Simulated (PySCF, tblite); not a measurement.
Isomers of C4H9OP. Level: GFN2-xTB in tblite, geometry and Hessian alike; calculated harmonic values, unscaled, isolated species. Errors from tens to a few hundred cm⁻¹ against measured bands are possible. Modes of hydrogen on phosphorus can be 10 to 20 % off. One conformer each.

Electronic energies: PBE0/pcSseg-1 single points on the GFN2-xTB geometries (PySCF, gas phase).

| SMILES | electronic energy, lowest = 0 (kcal/mol) |
| --- | --- |
| C/C=P\COC | 48.9 |
| CCP1(=O)CC1 | 23.5 |
| C=C[P@H](=O)CC | 19.9 |
| O=[PH]1CCCC1 | 0.0 |
| CC[C@@H]1C[P@H]1=O | 31.2 |

Q: How do GFN2-xTB zero-point energies change the relative energies?

A: 
```tsv
SMILES	ZPE (kcal/mol)	of it from modes above 1550 cm⁻¹	electronic (kcal/mol)	with ZPE, lowest = 0 (kcal/mol)	lowest mode (cm⁻¹)	rings
O=[PH]1CCCC1	77.8	37.3	0.0	0.0	57	1
C=C[P@H](=O)CC	75.2	40.3	19.9	17.3	67	0
CCP1(=O)CC1	76.7	39.0	23.5	22.4	64	1
CC[C@@H]1C[P@H]1=O	76.5	38.0	31.2	29.9	89	1
C/C=P\COC	76.4	38.1	48.9	47.4	52	0
```

The zero-point energies span 2.6 kcal/mol, from `C=C[P@H](=O)CC` to `O=[PH]1CCCC1`. The order is unchanged.

Q: And how do the electronic energies of GFN2-xTB itself compare?

A: `O=[PH]1CCCC1` 0.0; `C=C[P@H](=O)CC` 29.3; `CCP1(=O)CC1` 39.2; `CC[C@@H]1C[P@H]1=O` 39.0; `C/C=P\COC` 71.3 kcal/mol, lowest = 0. Against the energies above, taken from the same isomer `O=[PH]1CCCC1`, the largest difference is 22.4 kcal/mol.

Q: What do entropy and thermal enthalpy add at 298.15 K and 1 bar (rigid rotor, harmonic oscillator, one conformer each)?

A: 
```
            SMILES  point group  symmetry number  S (cal/(mol K))  H − H(0) (kcal/mol)  ZPE + H − H(0) − TS (kcal/mol)
      O=[PH]1CCCC1           C1                1             79.6                 4.57                            58.6
    C=C[P@H](=O)CC           C1                1             88.1                 5.73                            54.6
       CCP1(=O)CC1           C1                1             85.3                 5.40                            56.7
CC[C@@H]1C[P@H]1=O           C1                1             83.8                 5.23                            56.7
         C/C=P\COC           C1                1             89.5                 5.81                            55.5
```

Wall time of the runs with 15 atoms in the input, where recorded: PBE0/pcSseg-1 NMR shielding in PySCF (5 runs), 14 to 54 s each. They ran on one thread of Arm Neoverse N1 or Arm Neoverse V2 (where recorded). Each time covers all that its run computed. Some hosts were shared with other jobs, which can slow a run.
